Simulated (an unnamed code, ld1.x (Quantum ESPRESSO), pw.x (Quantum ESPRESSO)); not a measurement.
## At (Z = 85): one change to the TM potential, in the atom and in the fcc crystal

```
Element                 : astatine
Generator               : ld1.x (Quantum ESPRESSO) 7.5
Type                    : norm-conserving Troullier–Martins (Kleinman–Bylander form)
Functional              : PBEsol
Relativity              : scalar-relativistic
Frozen core             : [Xe] 4f14
Valence charge          : 17
Reference configuration : 5d10 6s2 6p4 (charge +1)
Partial waves           : 6p (bound): rc 1.75 bohr; 5d (bound): rc 1.80 bohr; 6s (bound): rc 1.55 bohr
Local potential         : the s channel
Core correction         : none
```

Change: local potential all-electron potential smoothed inside 1.50 bohr (lloc = -1).

Cutoffs, loose and tight: the cutoffs (Ry, on a coarse ladder) from which the occupation-weighted sum of valence levels, in a spherical-Bessel basis at the reference potential, stays within 10 and 1 mRy of its value at 400 Ry. They do not see the model core or the augmentation charge, which bear on the density cutoff. Test errors are all-electron minus pseudo excitation energies from the reference, over the configurations 5d10 6s2 6p5; 5d10 6s2 6p3; 5d10 6s2 6p2; 5d9 6s2 6p6; 5d10 6s1 6p5; 5d10 6s1 6p6; 5d9 6s2 6p5; variants that change the core or the reference have their own tests.

Crystal test: fcc At in pw.x 7.5, no spin, 11³ k-points, Fermi–Dirac smearing 0.01 Ry, cutoffs set for each file from its atomic test. The reference is all-electron LAPW (unnamed code) with the same functional, mesh and smearing; V0 and B0 come from Birch–Murnaghan fits to the pressures at five volumes. Errors are pseudo minus all-electron; Δ is the rms difference of the E(V) curves that follow from these fits, minima aligned, over ±6 % about the mean V0. Mesh and smearing are coarse, so the numbers serve the comparison and aren't converged zero-temperature values; the lattice is a test structure that the element need not adopt.

All-electron: a0 = 5.243 Å (V0 = 36.04 Å³/atom), B0 = 31.6 GPa.

Task: Does the change bring the crystal closer to the all-electron result?

Result: The mean pressure error goes from +0.47 to -10.82 GPa, so the change moves the solid further from the all-electron pressures.

```
                       quantity       base    changed
                 outcome (atom)  generated  generated
           cutoff, loose (atom)      70 Ry      70 Ry
           cutoff, tight (atom)     120 Ry     120 Ry
            bound ghosts (atom)       none       s, p
largest test error (meV) (atom)       -185       -354
           cutoffs in pw.x (Ry)    145/580    145/580
                         a0 (Å)      5.268          –
                   a0 error (%)      +0.47          –
                   B0 error (%)       +0.3          –
                   Δ (meV/atom)        3.6          –
      mean pressure error (GPa)      +0.47     -10.82
```

A dash: not determined, or the minimum lies outside the volumes sampled.

Changed file: This is a poor potential for the solid. Note: ghost states, extra bound levels that the all-electron valence spectrum of the same l lacks: s at -131.0 eV, p at -33.9 eV. A true bound ghost makes a file unfit for plane-wave use.

Of two of the runs behind this, the shorter took 3.4 s of wall time and the longer 3.5 s, on one thread of Arm Neoverse V2. The machines were shared, so the times are rough.
